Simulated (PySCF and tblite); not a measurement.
The numbers below are computed, except where a source is named.
System: C₅H₆, numbered as in [CH:1]1=[CH:2][CH2:3][CH:4]=[CH:5]1.

Motion: shift of H on C3 from C3 to C4. GFN2-xTB gives an electronic barrier of 27.6 kcal/mol.

Tunnelling of the moving H, left out here, will speed the real process.

Task: What does PBE0/pcSseg-1 + D3(BJ) give on B3LYP-D3(BJ)/def2-SVP geometries?

Result: A barrier of 25.4 kcal/mol, 2.2 below the tight-binding barrier (from unrounded values) and, with GFN2-xTB thermal terms, ΔG‡(298 K) = 23.2 kcal/mol and k = 0.00024 s⁻¹ (4 equivalent paths).

Task: And the level of the geometries itself, B3LYP-D3(BJ)/def2-SVP?

Result: 26.6 kcal/mol.

Programs: tblite and PySCF.

Cost: the run behind this (11 atoms in its input) needed 40 s (wall time) on one thread of Arm Neoverse V2, with a peak memory of 0.54 GiB. The host was shared with other jobs.
